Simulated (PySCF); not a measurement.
Gas-phase reaction: CH₂CF₂ + 2 CHF₃ = 4 CHF₂

Method: PySCF energies (xtb for GFN2) plus ideal-gas RRHO corrections (1 bar). † marks an energy on the PBE0/def2-TZVP geometry and frequencies; other levels use their own. 6-31G* has spherical d functions here. Open shells (unrestricted): CHF₂ (multiplicity 2); the rest are closed-shell singlets. GFN2 has no spin-polarisation term. B3LYP is the form with VWN-RPA correlation. CHF₂: computed as isolated molecules; such fragments, hydroxides, amides, oligomers or adducts are transient or little studied in the gas.

```tsv
level	ΔH°(298 K), kJ
B3LYP/6-31G*	739
BLYP/def2-TZVP†	?
GFN2-xTB	856
HF/def2-TZVP†	?
LDA/def2-TZVP†	830
ωB97X-V/def2-TZVP†	?
```

Task: What belongs in the gaps?

Result: 
- BLYP/def2-TZVP†, ΔH°(298 K), kJ: 688
- HF/def2-TZVP†, ΔH°(298 K), kJ: 551
- ωB97X-V/def2-TZVP†, ΔH°(298 K), kJ: 746
